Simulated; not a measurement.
Two isomers of C4H7NO: A = `C#CCNCO`, B = `CN(C)C#CO`.

Calculated with an electronic-structure code (gas phase, PBE0-D4/def2-TZVP geometries, no zero-point term in ΔE). CBS: MP2 limit from def2 TZ/QZ plus the TZ coupled-cluster correction, frozen cores. DFT in def2-TZVPP. B3LYP here is the variant with VWN-RPA as its local correlation; programs differ in this. Each species was taken in one conformer, which may not be the lowest.

(1) Which isomer does CCSD(T)/CBS put lower? Give the gap. (Best estimate.)

(2) Give E(B) − E(A) in kJ/mol with CCSD(T)/def2-TZVPP, HF/def2-TZVPP, CCSD/def2-TZVPP, B2PLYP, B3LYP, MP2/def2-TZVPP, PBE0-D4. (Best estimate.)

Largest T1 diagnostic: 0.012.

Results:

(1) Computed: A, by 76.3 kJ/mol.

(2) The program gave: CCSD(T)/def2-TZVPP 74.7, HF/def2-TZVPP 72.0, CCSD/def2-TZVPP 75.1, B2PLYP 63.3, B3LYP 55.0, MP2/def2-TZVPP 72.7, PBE0-D4 52.5. None reverses the order clearly.

From PBE to PBE0 (25 % exact exchange), in def2-TZVPP and without D4, E(B) − E(A) moves by +5.0 kJ/mol.

Wall-clock times of runs on species here (13 atoms): PBE0-D4/def2-TZVPP single point (2 runs), 2.7 to 3.4 s each; CCSD(T)/def2-TZVPP single point (2 runs), 3.1 to 4.4 min each. They ran on 4 threads of Arm Neoverse V2 or Intel Xeon Platinum 8488C. The hosts were shared, so the times are rough. The program was a development build.
